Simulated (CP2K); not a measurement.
# singlet [C3H3]+ at 4 levels

Wanted: a comparison of 4 runs (HF/STO-3G, HF/3-21G, AM1, GFN2-xTB) of singlet [C3H3]+. 

Program for the calculation: CP2K 2026.2.

3 further runs of the same task are left out: 3 that didn't finish.

### 1 Starting point

[C3H3]+ has 6 atoms, charge +1, and is taken as a singlet. As SMILES of the parent species, `[CH]=C=C`. The shape is that of a PBE0-D4/def2-TZVP optimisation. That shape belongs to the parent species and isn't relaxed for this state.

Bond lengths: C1–C2 1.221 Å, C2–C3 1.363 Å, C1–H4 1.064 Å, C3–H5 1.083 Å, C3–H6 1.083 Å. Angles: C1–C2–C3 180.0°, C2–C1–H4 180.0°, C2–C3–H5 120.7°, C2–C3–H6 120.7°, H5–C3–H6 118.5°.

### 2 A single-point energy at HF/STO-3G (run 1)

File gas.inp:

```
&GLOBAL
    PROJECT_NAME gas
    RUN_TYPE ENERGY
    PRINT_LEVEL MEDIUM
&END GLOBAL
&FORCE_EVAL
    METHOD Quickstep
    &DFT
        BASIS_SET_FILE_NAME ./sto_3g.basis
        POTENTIAL_FILE_NAME POTENTIAL
        CHARGE 1
        &QS
            METHOD GAPW
            EPS_DEFAULT 1.0E-10
        &END QS
        ! real-space grids
        &MGRID
            CUTOFF 280
            REL_CUTOFF 50
            NGRIDS 4
        &END MGRID
        ! cluster boundary conditions
        &POISSON
            PERIODIC NONE
            POISSON_SOLVER MULTIPOLE
        &END POISSON
        ! self-consistent field
        &SCF
            SCF_GUESS ATOMIC
            EPS_SCF 1.0E-07
            MAX_SCF 100
            ADDED_MOS 10
            &DIAGONALIZATION
                ALGORITHM STANDARD
            &END DIAGONALIZATION
            &MIXING
                METHOD DIRECT_P_MIXING
                ALPHA 0.4
            &END MIXING
        &END SCF
        &XC
            &XC_FUNCTIONAL NONE
            &END XC_FUNCTIONAL
            ! exact exchange
            &HF
                FRACTION 1
                &SCREENING
                    EPS_SCHWARZ 1.0E-10
                &END SCREENING
                &MEMORY
                    MAX_MEMORY 1050
                &END MEMORY
            &END HF
        &END XC
        &PRINT
            &MOMENTS
                PERIODIC F
                REFERENCE COM
                MAX_MOMENT 1
            &END MOMENTS
            &MO ON
                ENERGIES T
                OCCUPATION_NUMBERS T
                NDIGITS 6
                &EACH
                    QS_SCF 0
                &END EACH
                ADD_LAST NUMERIC
            &END MO
            &LOWDIN ON
            &END LOWDIN
            &HIRSHFELD OFF
            &END HIRSHFELD
        &END PRINT
    &END DFT
    &SUBSYS
        &CELL
            ABC 11.1 8.2 9.6
            PERIODIC NONE
        &END CELL
        &COORD
            C     -1.297370    -0.372050    -0.660670
            C     -0.243330    -0.069800    -0.124030
            C      0.933680     0.267820     0.475340
            H     -2.216040    -0.635710    -1.128070
            H      1.865050     0.234380    -0.075790
            H      0.958010     0.575350     1.513210
        &END COORD
        &TOPOLOGY
            &CENTER_COORDINATES
            &END CENTER_COORDINATES
        &END TOPOLOGY
        &KIND C
            BASIS_SET STO-3G
            POTENTIAL ALL
            LEBEDEV_GRID 194
            RADIAL_GRID 100
        &END KIND
        &KIND H
            BASIS_SET STO-3G
            POTENTIAL ALL
            LEBEDEV_GRID 194
            RADIAL_GRID 100
        &END KIND
    &END SUBSYS
&END FORCE_EVAL
```

The run is started by

```bash
$ OMP_NUM_THREADS=1 cp2k.psmp -i gas.inp > gas.out 2>&1
```

The log of the run:

```text
CP2K| version string:                                       CP2K version 2026.2
[...]
 GLOBAL| Method name                                                        CP2K
[...]
 GLOBAL| Run type                                                         ENERGY
[...]
 DFT| Spin restricted Kohn-Sham (RKS) calculation                            RKS
 DFT| Multiplicity                                                             1
[...]
 DFT| Charge                                                                   1
[...]
 QS| Method:                                                                GAPW
[...]
 QS| Density cutoff [a.u.]:                                                140.0
[...]
 QS| Relative density cutoff [a.u.]:                                        25.0
[...]
                             - Atoms:                                          6
[...]
                             - Spherical basis functions:                     18
[...]
 Number of electrons:                                                         20
[...]
     1 P_Mix/Diag. 0.40E+00    0.2     1.10214703      -109.9501398373 -1.10E+02
[...]
    22 DIIS/Diag.  0.14E-06    0.2     0.00000003      -113.5633451703  9.24E-13
  *** SCF run converged in    22 steps ***
[...]
  Overlap energy of the core charge distribution:               0.00005185494680
  Self energy of the core charge distribution:                -91.56966173376182
  Core Hamiltonian energy:                                    -20.16284127834938
  Hartree energy:                                              39.34902452944386
  Exchange-correlation energy:                                  0.00000000000000
  Hartree-Fock Exchange energy:                               -16.14452530569308
[...]
 ENERGY| Total FORCE_EVAL ( QS ) energy [hartree]           -113.563345170272527
[...]
```

It took 4.8 s on 1 thread of Arm Neoverse V2, shared host; peak memory 0.5 GiB.

### 3 A single-point energy at HF/3-21G (run 2)

File calc.inp:

```
&FORCE_EVAL
   METHOD QS
   &DFT
      BASIS_SET_FILE_NAME ./3_21g.basis
      POTENTIAL_FILE_NAME POTENTIAL
      CHARGE 1
      MULTIPLICITY 1
      ! Quickstep
      &QS
         METHOD GAPW
         EPS_DEFAULT 1.0E-10
      &END QS
      ! real-space grids
      &MGRID
         CUTOFF 280
         REL_CUTOFF 50
         NGRIDS 4
      &END MGRID
      &POISSON
         PERIODIC NONE
         POISSON_SOLVER MULTIPOLE
      &END POISSON
      &SCF
         SCF_GUESS ATOMIC
         EPS_SCF 1.0E-07
         MAX_SCF 100
         ADDED_MOS 10
         &DIAGONALIZATION
            ALGORITHM STANDARD
         &END DIAGONALIZATION
         &MIXING
            METHOD DIRECT_P_MIXING
            ALPHA 0.4
         &END MIXING
      &END SCF
      &XC
         &XC_FUNCTIONAL NONE
         &END XC_FUNCTIONAL
         &HF
            FRACTION 1
            &SCREENING
               EPS_SCHWARZ 1.0E-10
               SCREEN_ON_INITIAL_P F
            &END SCREENING
            &INTERACTION_POTENTIAL
               POTENTIAL_TYPE COULOMB
            &END INTERACTION_POTENTIAL
            &MEMORY
               MAX_MEMORY 1050
            &END MEMORY
         &END HF
      &END XC
      ! extra output
      &PRINT
         &MOMENTS
            PERIODIC F
            REFERENCE COM
            MAX_MOMENT 1
         &END MOMENTS
         &MO ON
            ENERGIES T
            OCCUPATION_NUMBERS T
            NDIGITS 6
            &EACH
               QS_SCF 0
            &END EACH
            ADD_LAST NUMERIC
         &END MO
         &LOWDIN ON
         &END LOWDIN
         &HIRSHFELD OFF
         &END HIRSHFELD
      &END PRINT
   &END DFT
   ! structure
   &SUBSYS
      &CELL
         ABC [angstrom] 11.1 8.2 9.6
         PERIODIC NONE
      &END CELL
      &COORD
         C     -1.297370    -0.372050    -0.660670
         C     -0.243330    -0.069800    -0.124030
         C      0.933680     0.267820     0.475340
         H     -2.216040    -0.635710    -1.128070
         H      1.865050     0.234380    -0.075790
         H      0.958010     0.575350     1.513210
      &END COORD
      &TOPOLOGY
         &CENTER_COORDINATES
         &END CENTER_COORDINATES
      &END TOPOLOGY
      &KIND C
         BASIS_SET 3-21G
         POTENTIAL ALL
         LEBEDEV_GRID 194
         RADIAL_GRID 100
      &END KIND
      &KIND H
         BASIS_SET 3-21G
         POTENTIAL ALL
         LEBEDEV_GRID 194
         RADIAL_GRID 100
      &END KIND
   &END SUBSYS
&END FORCE_EVAL

&GLOBAL
   PROJECT_NAME calc
   RUN_TYPE ENERGY
   PRINT_LEVEL MEDIUM
&END GLOBAL
```

The run is started by

```bash
$ OMP_NUM_THREADS=1 cp2k.psmp -i calc.inp > calc.out 2>&1
```

The log of the run:

```text
CP2K| version string:                                       CP2K version 2026.2
[...]
 GLOBAL| Method name                                                        CP2K
[...]
 GLOBAL| Run type                                                         ENERGY
[...]
 DFT| Spin restricted Kohn-Sham (RKS) calculation                            RKS
 DFT| Multiplicity                                                             1
[...]
 DFT| Charge                                                                   1
[...]
 QS| Method:                                                                GAPW
[...]
 QS| Density cutoff [a.u.]:                                                140.0
[...]
 QS| Relative density cutoff [a.u.]:                                        25.0
[...]
                             - Atoms:                                          6
[...]
                             - Spherical basis functions:                     33
[...]
 Number of electrons:                                                         20
[...]
     1 P_Mix/Diag. 0.40E+00    0.3     0.70259081      -111.4273946371 -1.11E+02
[...]
    23 DIIS/Diag.  0.91E-07    0.2     0.00000004      -114.3099585327 -2.61E-12
  *** SCF run converged in    23 steps ***
[...]
  Overlap energy of the core charge distribution:               0.00005185494680
  Self energy of the core charge distribution:                -91.56966173376182
  Core Hamiltonian energy:                                    -20.73338839862379
  Hartree energy:                                              38.53453399546866
  Exchange-correlation energy:                                  0.00000000000000
  Hartree-Fock Exchange energy:                               -16.11664955656908
[...]
 ENERGY| Total FORCE_EVAL ( QS ) energy [hartree]           -114.309958532684163
[...]
```

It took 5.1 s on 1 thread of Arm Neoverse V2, shared host; peak memory 0.5 GiB.

Run 3 isn't shown in full; the table further down has it.

### 4 A single-point energy at GFN2-xTB (run 4)

File molecule.inp:

```
&FORCE_EVAL
  METHOD Quickstep
  &DFT
    CHARGE 1
    MULTIPLICITY 1
    &QS
      METHOD XTB
      EPS_DEFAULT 1.0E-10
      &XTB
        GFN_TYPE TBLITE
        &TBLITE
          METHOD GFN2
        &END
        CHECK_ATOMIC_CHARGES F
      &END
    &END
    &POISSON
      PERIODIC NONE
      POISSON_SOLVER ANALYTIC
    &END
    &SCF
      SCF_GUESS ATOMIC
      EPS_SCF 1.0E-06
      MAX_SCF 150
      ADDED_MOS 4
      &DIAGONALIZATION
        ALGORITHM STANDARD
      &END
      &MIXING
        METHOD DIRECT_P_MIXING
        ALPHA 0.4
      &END
      &SMEAR ON
        METHOD FERMI_DIRAC
        ELECTRONIC_TEMPERATURE [K] 300
      &END
    &END
    &PRINT
      &MOMENTS
        PERIODIC F
        REFERENCE COM
        MAX_MOMENT 1
      &END
      &MO ON
        ENERGIES T
        OCCUPATION_NUMBERS T
        NDIGITS 6
        &EACH
          QS_SCF 0
        &END
        ADD_LAST NUMERIC
      &END
      &HIRSHFELD OFF
      &END
    &END
  &END
  &SUBSYS
    &CELL
      ABC [angstrom] 16.1 13.2 14.6
      PERIODIC NONE
    &END
    &COORD
      UNIT bohr
      C     -2.4516740    -0.7030726    -1.2484854
      C     -0.4598271    -0.1319029    -0.2343827
      C      1.7643995     0.5061065     0.8982624
      H     -4.1877087    -1.2013178    -2.1317433
      H      3.5244337     0.4429140    -0.1432223
      H      1.8103765     1.0872539     2.8595525
    &END
    &TOPOLOGY
      &CENTER_COORDINATES
      &END
    &END
  &END
&END

&GLOBAL
  PROJECT_NAME molecule
  RUN_TYPE ENERGY
  PRINT_LEVEL MEDIUM
&END
```

The run is started by

```bash
$ OMP_NUM_THREADS=1 cp2k.psmp -i molecule.inp > molecule.out 2>&1
```

The log of the run:

```text
CP2K| version string:                                       CP2K version 2026.2
[...]
 GLOBAL| Method name                                                        CP2K
[...]
 GLOBAL| Run type                                                         ENERGY
[...]
                             - Atoms:                                          6
[...]
                             - Spherical basis functions:                     15
[...]
 Number of electrons:                                                         14
[...]
  *** SCF run converged in    15 steps ***
[...]
  Fermi energy:                                                -0.67683936465918
[...]
 TB_DIPOLE| Moment [Debye]          0.90420602       0.25917577       0.46096598
 TB_DIPOLE| Derivative [a.u.]       0.00000000       0.00000000       0.00000000
[...]
 ENERGY| Total FORCE_EVAL ( QS ) energy [hartree]             -7.316625172137542
[...]
```

Wall time 0.22 s (1 thread of Arm Neoverse V2, shared host).

### 5 Overview of the runs

```tsv
run	level	scheme	SCF convergence threshold	energy (Eh)	HOMO energy (eV)	LUMO energy (eV)	HOMO–LUMO gap (eV)	wall time
1	HF/STO-3G	GAPW	1e-07	-113.563345	-17.74	-5.40	12.34	4.8 s
2	HF/3-21G	GAPW	1e-07	-114.309959	-18.30	-6.91	11.39	5.1 s
3	AM1	–	1e-06	-15.204607	-17.49	-8.28	9.22	0.22 s
4	GFN2-xTB	–	1e-06	-7.316625	-19.21	-17.63	1.58	0.22 s
```

### 6 Summary of results

| quantity | value |
| --- | --- |
| run 4: total energy | -7.31663 Eh |
| run 4: HOMO energy | -19.21 eV |
| run 4: LUMO energy | -17.63 eV |
| run 4: HOMO–LUMO gap | 1.58 eV |
| run 4: dispersion energy | -3.70 kJ/mol |

**Reading.** The HOMO–LUMO gap runs from 1.58 eV (GFN2-xTB) to 12.34 eV (HF/STO-3G). The two ends differ in method and basis and Hamiltonian. In run 1 the basis is minimal, so the values are rough. Force-field and semi-empirical energies have zeros of their own, so their totals don't compare. All runs together took 10 s, the longest 5.1 s.
